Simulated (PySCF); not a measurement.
Isomers of C3H3N. Method: PBE0-D3(BJ)/def2-SVP geometry optimisation, gas phase in PySCF. One conformer each; no zero-point energy, no entropy. No frequencies were run at this level. Point groups hold within 0.08 Å.

**Question.** Order them by energy at this level, lowest first, and give relative energies in kcal/mol.
A. Z-propargylimine, `C#C/C=N\[H]`
B. `[C-]#[N+]C=C`
C. acrylonitrile (`C=CC#N`)
D. `[H]/N=C/C#C` (E-propargylimine)

**Answer.** C (0.0), B (19.8), A (34.1), D (35.1).

As drawn, the lowest has a C≡N group and a C=C bond outside aromatic rings, which the highest lacks; the highest has a C≡C bond, a C=N bond and an N–H bond, which the lowest lacks. Neighbours under 2.5 kcal/mol apart ([H]/N=C\C#C and [H]/N=C/C#C) can change places with a better method, another conformer or zero-point energy. [H]/N=C\C#C and [H]/N=C/C#C are stereoisomers, 1.0 kcal/mol apart in the conformers taken.

```json
{"SMILES": "C=CC#N", "E (Eh)": "-170.49795", "E rel (kcal/mol)": "0.0", "dipole (D)": "3.84", "point group": "Cs", "A, B, C (MHz)": "50359, 4949, 4506"}
{"SMILES": "[C-]#[N+]C=C", "E (Eh)": "-170.46637", "E rel (kcal/mol)": "19.8", "dipole (D)": "3.50", "point group": "Cs", "A, B, C (MHz)": "52173, 5369, 4868"}
{"SMILES": "[H]/N=C\\C#C", "E (Eh)": "-170.44361", "E rel (kcal/mol)": "34.1", "dipole (D)": "2.21", "point group": "Cs", "A, B, C (MHz)": "55327, 4838, 4449"}
{"SMILES": "[H]/N=C/C#C", "E (Eh)": "-170.44197", "E rel (kcal/mol)": "35.1", "dipole (D)": "1.88", "point group": "Cs", "A, B, C (MHz)": "64380, 4731, 4407"}
```

**Question.** How do the relative energies change in single points at PBE0/pcSseg-1 (no added dispersion term) on the same geometries?

**Answer.** 
| SMILES | PBE0-D3(BJ)/def2-SVP (kcal/mol) | PBE0/pcSseg-1 (kcal/mol) | shift |
| --- | --- | --- | --- |
| C=CC#N | 0.0 | 0.0 | 0.0 |
| [C-]#[N+]C=C | 19.8 | 20.7 | +0.9 |
| [H]/N=C\C#C | 34.1 | 34.4 | +0.3 |
| [H]/N=C/C#C | 35.1 | 35.6 | +0.5 |

Each column counts from its own lowest isomer. The order is unchanged; the largest shift is 0.9 kcal/mol.

Wall-clock times with 7 atoms in the input: PBE0/pcSseg-1 NMR shielding (4 runs), 2.9 to 5.4 s each; PBE0-D3(BJ)/def2-SVP geometry optimisation (4 runs), 4 to 14 s each. They ran on one thread of Arm Neoverse V1 or Intel Xeon Platinum 8259CL (where recorded). This isn't a like-for-like benchmark. Some hosts were shared with other jobs.
